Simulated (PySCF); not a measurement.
Gas-phase reaction: 3 SiH4 + 2 C5H8 (cyclic) + 2 CHF3 ⇌ 3 (CH3)3SiF + 3 CHF

Method: PySCF energies (xtb for GFN2) plus ideal-gas RRHO corrections (1 bar). † marks an energy on the PBE0/def2-TZVP geometry and frequencies; other levels use their own. MP2 and CCSD(T) freeze the core. 6-31G* has spherical d functions here. All species are closed-shell singlets. B3LYP is the form with VWN-RPA correlation. CHF: computed as isolated molecules; such fragments, hydroxides, amides, oligomers or adducts are transient or little studied in the gas. MP2 isn't extrapolated to the basis-set limit. CCSD(T) isn't extrapolated to the basis-set limit.

```
level               ΔH°(298 K), kJ
------------------  --------------
B3LYP/6-31G*                     ?
CCSD(T)/def2-SVP†                ?
GFN2-xTB                         ?
M06-2X/def2-TZVP†                ?
MP2/def2-SVP†                  200
MP2/def2-TZVPP†                 26
PBE/def2-SVP                   215
r2SCAN/def2-TZVP†               24
ωB97X-V/def2-TZVP†              11
```

What belongs in the gaps?


- B3LYP/6-31G*, ΔH°(298 K), kJ: 97
- CCSD(T)/def2-SVP†, ΔH°(298 K), kJ: 180
- GFN2-xTB, ΔH°(298 K), kJ: 755
- M06-2X/def2-TZVP†, ΔH°(298 K), kJ: -22
